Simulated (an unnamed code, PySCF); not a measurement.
Atom: barium atom, Ba (charge 0, singlet).

Wanted: ionisation energy (to the doublet state of charge +1; each state is the SCF solution reached for its spin; for the singlet the Hartree-Fock reference is unstable and T1 is 0.017), in eV. Correlated levels leave the core frozen unless marked. UHF or UKS for open shells. No spin-orbit coupling. Frozen are the shells of the preceding noble gas and the d and f shells that filled before the atom's block. The outer core of K, Ca and their heavier congeners is not correlated, a term that matters for these elements. Past Kr the def2 sets carry scalar-relativistic core potentials. Basis-set limits of correlation are two-point, X^-3; Hartree-Fock from the larger set.

```tsv
level	program	ionisation energy (eV)
PBE/def2-TZVPD	unnamed code	5.19
BHLYP/def2-TZVPD	unnamed code	5.03
CAM-B3LYP/def2-TZVPD	unnamed code	5.14
MP2/def2-QZVPPD	unnamed code	4.73
RI-MP2/CBS(def2-TZVPPD,def2-QZVPPD)	unnamed code	4.78
SCS-MP2/def2-SVPD	unnamed code	4.69
SCS-MP2/def2-QZVPPD	unnamed code	4.82
CCSD(T)/def2-SVPD	unnamed code	4.82
CCSD(T)/def2-TZVPPD	unnamed code	4.86
```

For comparison, minus the highest occupied orbital energy (PySCF): 4.42 eV at HF/def2-TZVPD, 4.11 eV at M06-2X/def2-TZVPD, 3.66 eV at PW6B95/def2-TZVPD.

The unnamed code is a quantum-chemistry and plane-wave program.
